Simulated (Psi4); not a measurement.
Computed with SAPT0/jun-cc-pVDZ, frozen core (Psi4).

Psi4 input:

```
molecule {
0 1
F 0.46223928 -0.00000000 -0.00000000
H -0.46223928 0.00000000 0.00000000
--
0 1
F 1.82593022 -0.31611683 -2.33901003
H 1.65199376 -0.19181545 -1.43959029
units angstrom
symmetry c1
no_reorient
no_com
}
set basis jun-cc-pvdz
set scf_type df
set freeze_core true
energy('sapt0')
```

Part of the output:

```
    SAPT Results
  --------------------------------------------------------------------------------------------------------
    Electrostatics                -10.51016202 [mEh]      -6.59522624 [kcal/mol]     -27.59442659 [kJ/mol]
      Elst10,r                    -10.51016202 [mEh]      -6.59522624 [kcal/mol]     -27.59442659 [kJ/mol]

    Exchange                        7.21542084 [mEh]       4.52774493 [kcal/mol]      18.94408480 [kJ/mol]
      Exch10                        7.21542084 [mEh]       4.52774493 [kcal/mol]      18.94408480 [kJ/mol]
      Exch10(S^2)                   7.18785249 [mEh]       4.51044554 [kcal/mol]      18.87170412 [kJ/mol]

    Induction                      -2.37066447 [mEh]      -1.48761441 [kcal/mol]      -6.22417870 [kJ/mol]
      Ind20,r                      -3.26129830 [mEh]      -2.04649558 [kcal/mol]      -8.56253752 [kJ/mol]
      Exch-Ind20,r                  1.69186605 [mEh]       1.06166198 [kcal/mol]       4.44199371 [kJ/mol]
      delta HF,r (2)               -0.80123222 [mEh]      -0.50278081 [kcal/mol]      -2.10363490 [kJ/mol]

    Dispersion                     -1.18516885 [mEh]      -0.74370468 [kcal/mol]      -3.11166039 [kJ/mol]
      Disp20                       -1.44451723 [mEh]      -0.90644824 [kcal/mol]      -3.79257945 [kJ/mol]
      Exch-Disp20                   0.25934837 [mEh]       0.16274356 [kcal/mol]       0.68091906 [kJ/mol]
      Disp20 (SS)                  -0.72225861 [mEh]      -0.45322412 [kcal/mol]      -1.89628973 [kJ/mol]
      Disp20 (OS)                  -0.72225861 [mEh]      -0.45322412 [kcal/mol]      -1.89628973 [kJ/mol]
      Exch-Disp20 (SS)              0.14599438 [mEh]       0.09161285 [kcal/mol]       0.38330818 [kJ/mol]
      Exch-Disp20 (OS)              0.11335400 [mEh]       0.07113071 [kcal/mol]       0.29761087 [kJ/mol]

  Total HF                         -5.66540565 [mEh]      -3.55509572 [kcal/mol]     -14.87452050 [kJ/mol]
  Total SAPT0                      -6.85057451 [mEh]      -4.29880040 [kcal/mol]     -17.98618089 [kJ/mol]
```
